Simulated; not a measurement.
C4H11N: which of these isomers lies lowest?

4 of its isomers, all singlets with charge 0: A = isobutylamine `CC(C)CN`; B = N,N-dimethylethylamine `CCN(C)C`; C = tert-butylamine `CC(C)(C)N`; D = diethylamine `CCNCC`.

Shapes, held fixed at every level: PBE0-D4/def2-TZVP. Flexible molecules stand in one conformer, not always the lowest. Programs: an electronic-structure code.

Electronic energies in kJ/mol, without zero-point or thermal terms.

```json
{"level": "r2SCAN-D4/def2-TZVPP", "kind": "meta-GGA", "B − A": "+49.5", "C − A": "-18.1", "D − A": "+27.7"}
{"level": "BHLYP-D4/def2-TZVPP", "kind": "global hybrid", "B − A": "+47.4", "C − A": "-15.6", "D − A": "+25.0"}
{"level": "wB97M-V/def2-TZVPP", "kind": "range-separated hybrid", "B − A": "+51.1", "C − A": "-17.9", "D − A": "+28.9"}
{"level": "B2PLYP/def2-TZVPP", "kind": "double hybrid", "B − A": "+47.9", "C − A": "-15.7", "D − A": "+25.5"}
{"level": "MP2/def2-TZVPP", "kind": "perturbation theory", "B − A": "+52.2", "C − A": "-21.2", "D − A": "+32.8"}
{"level": "CCSD/def2-SVP", "kind": "coupled cluster or CI", "B − A": "+44.8", "C − A": "-19.1", "D − A": "+24.3"}
{"level": "CCSD/def2-TZVPP", "kind": "coupled cluster or CI", "B − A": "+51.2", "C − A": "-17.8", "D − A": "+29.0"}
{"level": "CCSD(T)/CBS estimate", "kind": "coupled cluster or CI", "B − A": "+52.7", "C − A": "-19.4", "D − A": "+30.5"}
```

The highest level, CCSD(T)/CBS estimate, puts C lowest of these. All levels agree on that. The B − A difference spans +44.8 to +52.7 kJ/mol over the levels. The CBS estimate extrapolates MP2 from def2-TZVPP and def2-QZVPP and adds CCSD(T) − MP2 in the triple-zeta set, cores frozen.

Cost: 28 of the runs behind this (inputs of 16 atoms) needed 3.7 s to 18 min of wall time each (median 12 s), on 2 to 4 threads of Arm Neoverse V2 (where recorded), plus one NVIDIA H100 GPU for 2 of the runs. Some hosts and some GPUs were shared, so the times are rough. The program was a development build.
